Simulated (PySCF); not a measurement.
**C₃: relaxation and vibrations of the singlet**

The task is one start of a wider search on C₃: the singlet, built as obtuse triangle. It is relaxed, tested by its Hessian and followed downhill if it is a saddle.

Method: PBE0, basis C def2-TZVP, no relativity, density fitting; program: PySCF 2.14.0.

## 1. Starting geometry

3 atoms, charge 0, spin multiplicity 1.

Bond lengths: C1–C2 1.476 Å, C1–C3 1.476 Å. Angles: C2–C1–C3 104.9°.

```xyz
3
charge 0 multiplicity 1
C     0.0000    0.0000    0.0000
C     1.1700    0.9000    0.0000
C    -1.1700    0.9000    0.0000
```

## 2. The SCF at the typed geometry

One driver script runs all steps and calls PySCF; scf.py shows how it sets up the SCF of each step. The optimiser is the driver's own. After this first run the driver tries any further starts and a stability analysis.

scf.py reads:

```python
from pyscf import gto, scf, dft
mol = gto.M(atom='''
C      0.000000     0.000000     0.000000
C      1.170000     0.900000     0.000000
C     -1.170000     0.900000     0.000000''',
    basis={'C': 'def2-TZVP'},
    charge=0, spin=0)
mf = dft.RKS(mol, xc='PBE0')
mf.grids.atom_grid = (50, 194)
aux = {'C': 'def2-universal-JKFIT'}
mf = mf.density_fit(auxbasis=aux)
mf.conv_tol = 1e-08
mf.diis_space = 10
mf.max_cycle = 60
mf.init_guess = 'minao'
mf.verbose = 4
mf.kernel()
```

Started as:

```sh
$ OMP_NUM_THREADS=2 python axn.py task.json out
```

What it wrote:

```text
init E= -113.779752165154
  HOMO = -0.271854070031148  LUMO = -0.131953233142447  gap/eV = 3.80690
cycle= 1 E= -113.851224255985  delta_E= -0.0715  |g|= 0.284  |ddm|= 1.49
  HOMO = -0.365414601340143  LUMO = -0.191044728838243  gap/eV = 4.74485
cycle= 2 E= -113.793683646371  delta_E= 0.0575  |g|= 0.527  |ddm|= 0.473
  HOMO = -0.351178720511544  LUMO = -0.159646046219553  gap/eV = 5.21187
cycle= 3 E= -113.869747944365  delta_E= -0.0761  |g|= 0.0918  |ddm|= 0.362
  HOMO = -0.341701608868979  LUMO = -0.150020520327455  gap/eV = 5.21591
cycle= 4 E= -113.872047376411  delta_E= -0.0023  |g|= 0.00965  |ddm|= 0.0628
  HOMO = -0.34412732935668  LUMO = -0.152061930608831  gap/eV = 5.22637
cycle= 5 E= -113.872076980273  delta_E= -2.96e-05  |g|= 0.00212  |ddm|= 0.0102
  HOMO = -0.343997395037644  LUMO = -0.151949035935601  gap/eV = 5.22590
cycle= 6 E= -113.87207850972  delta_E= -1.53e-06  |g|= 0.000653  |ddm|= 0.00255
  HOMO = -0.344002185244614  LUMO = -0.151969269758453  gap/eV = 5.22548
cycle= 7 E= -113.87207868338  delta_E= -1.74e-07  |g|= 0.000139  |ddm|= 0.000833
  HOMO = -0.344012445821975  LUMO = -0.151985433960437  gap/eV = 5.22532
cycle= 8 E= -113.872078693898  delta_E= -1.05e-08  |g|= 1.22e-05  |ddm|= 0.000228
  HOMO = -0.344013622916773  LUMO = -0.151986049611033  gap/eV = 5.22534
cycle= 9 E= -113.872078693972  delta_E= -7.37e-11  |g|= 2.33e-06  |ddm|= 1.85e-05
  HOMO = -0.344012946181802  LUMO = -0.151985683501145  gap/eV = 5.22533
Extra cycle  E= -113.872078693974  delta_E= -2.36e-12  |g|= 7.58e-07  |ddm|= 4.28e-06
converged SCF energy = -113.872078693974
```

This step, with its further starts and checks, needed 4.8 s of wall time on 2 threads, shared host.

Energies from each starting density:

```tsv
start	energy (Eh)
the minimal-basis guess	-113.872079
a thermally smeared density	-113.872079
a smeared PBE density	-113.872079
```

The test of internal stability and the other starts found no lower closed-shell solution.

## 3. Relaxing the singlet from the obtuse triangle start

The program finds C2v symmetry in the start, which this walk keeps. The walk stops when the largest gradient is under 0.0003 Eh/bohr and the energy has settled too.

scf.py, as its differences from that of step 2:

```diff
@@ -3,3 +3,3 @@
-C      0.000000     0.000000     0.000000
-C      1.170000     0.900000     0.000000
-C     -1.170000     0.900000     0.000000''',
+C      0.000000    -0.600000     0.000000
+C      1.170000     0.300000     0.000000
+C     -1.170000     0.300000    -0.000000''',
@@ -15 +14,0 @@
-mf.init_guess = 'minao'
```

Energy and gradient, step by step:

```tsv
step	energy (Eh)	change (kJ/mol)	largest symmetric gradient (Eh/bohr)
0	-113.872079	0.00	0.16372
1	-113.928109	-147.11	0.02445
2	-113.928934	-149.27	0.01847
3	-113.929371	-150.42	0.00526
4	-113.929563	-150.92	0.00222
5	-113.929968	-151.99	0.00210
6	-113.930046	-152.19	0.00926
7	-113.930137	-152.43	0.00323
8	-113.930190	-152.57	0.00205
9	-113.930292	-152.84	0.00461
10	-113.930349	-152.99	0.00275
11	-113.930400	-153.12	0.00617
12	-113.930495	-153.37	0.00083
13	-113.930532	-153.47	0.00108
14	-113.930553	-153.52	0.00331
15	-113.930572	-153.57	0.00337
16	-113.930620	-153.70	0.00097
17	-113.930626	-153.72	0.00321
18	-113.930641	-153.76	0.00029
19	-113.930644	-153.76	0.00015
```

The walk took 16 s.

Positions (Å) and forces (eV/Å) along the way:

```
step 0
C    0.000  -0.600   0.000   0.000   8.419   0.000
C    1.170   0.300   0.000  -5.587  -4.209   0.000
C   -1.170   0.300   0.000   5.587  -4.209   0.000
step 1
C    0.000  -0.457   0.000   0.000  -1.258   0.000
C    1.072   0.228   0.000   1.251   0.629   0.000
C   -1.072   0.228   0.000  -1.251   0.629   0.000
step 10
C    0.000  -0.237   0.000   0.000   0.112   0.000
C    1.241   0.118   0.000  -0.141  -0.056   0.000
C   -1.241   0.118   0.000   0.141  -0.056   0.000
step 19
C    0.000  -0.006   0.000   0.000   0.002   0.000
C    1.288   0.003   0.000  -0.008  -0.001   0.000
C   -1.288   0.003   0.000   0.008  -0.001   0.000
```

After 19 steps and 153.8 kJ/mol it ends at D∞h: C–C 1.288 Å (×2); C–C–C 179.2°.

## 4. Frequencies


scf.py, as its differences from that of step 3:

```diff
@@ -3,3 +3,3 @@
-C      0.000000    -0.600000     0.000000
-C      1.170000     0.300000     0.000000
-C     -1.170000     0.300000    -0.000000''',
+C     -0.000000     0.000000     0.000000
+C      1.288314    -0.000000     0.000000
+C     -1.288314     0.000000    -0.000000''',
@@ -9 +9 @@
-mf.grids.atom_grid = (50, 194)
+mf.grids.atom_grid = (75, 302)
@@ -12 +12 @@
-mf.conv_tol = 1e-08
+mf.conv_tol = 1e-10
```

The driver hands on the density of the step before, so the log starts near convergence.

SCF at the final geometry:

```text
init E= -113.930643472698
  HOMO = -0.351300313748641  LUMO = -0.166223949240786  gap/eV = 5.03618
cycle= 1 E= -113.930643472695  delta_E= 2.44e-12  |g|= 3.08e-06  |ddm|= 3.01e-06
  HOMO = -0.351300312004437  LUMO = -0.166223895977648  gap/eV = 5.03619
Extra cycle  E= -113.93064347268  delta_E= 1.55e-11  |g|= 7.9e-06  |ddm|= 6.96e-06
converged SCF energy = -113.93064347268
```

The whole step took 8.1 s.

Geometry: D∞h; C–C 1.288 Å (×2); C–C–C 180.0°.

Modes, for the most abundant isotopes:

```
symmetry  ω (cm⁻¹)  IR (km/mol)     type
      πu        84         32.0     bend
     σg+      1250          0.0  stretch
     σu+      2159          915  stretch
```

Every mode is real; the point is a minimum.

Constants and moments:

```yaml
Dipole_moment: 0.00 D
Highest_occupied_level: -9.56 eV
Lowest_empty_level: -4.52 eV
Rotational_constants: 0.4232 cm⁻¹
Zero-point_energy: 21.4 kJ/mol
Principal_polarisabilities: 22.4, 22.4, 49.3 bohr³
Atomisation_energy_without_zero-point_energy: 1351 kJ/mol
Principal_traceless_quadrupole_moments_about_the_centre_of_mass: -6.03, 3.02, 3.02 D Å
Entropy_at_298.15_K_and_1_bar: 239.5 J/(mol K)
Heat_capacity_Cp_at_298.15_K: 46.3 J/(mol K)
Enthalpy_at_298.15_K_above_0_K: 12.73 kJ/mol
Rotational_symmetry_number: 2
```

Populations by atom (charges in e):

```csv
atom,Mulliken,Löwdin,polar tensor,Mayer order to C1
C1,0.16,-0.26,-0.67,–
"C2,3",-0.08,0.13,0.34,1.53
```


Mulliken populations on C1: s 3.12, p 2.67, d 0.04, f 0.01.

## 5. Would spin polarisation lower it?

At the lowest minimum the closed shell is tested against spin polarisation, on the (50, 194) grid. It is stable.

## 6. Outcome

| quantity | value |
| --- | --- |
| minimum | singlet, D∞h |
| geometry | C–C 1.288 Å (×2); C–C–C 180.0° |
| wavenumbers (cm⁻¹) | 84 (πu), 1250 (σg+), 2159 (σu+) |
| dipole moment | 0.00 D |
| highest occupied, lowest empty level | -9.56, -4.52 eV |
| polar-tensor charge of C1 | -0.67 e |
| zero-point energy | 21.4 kJ/mol |
| entropy at 298.15 K | 239.5 J/(mol K) |
| atomisation energy (no zero-point energy) | 1351 kJ/mol |

From C2v at the start the molecule goes to a D∞h minimum. The strongest infrared band lies at 2159 cm⁻¹ (σu+, stretch). The dipole vanishes although C1 carries -0.7 e by the polar tensor: the bond dipoles cancel. Only this shape and spin were tried, so other structures or states may lie lower.

The search up to here needed 30 s of wall time on 2 threads, shared host.
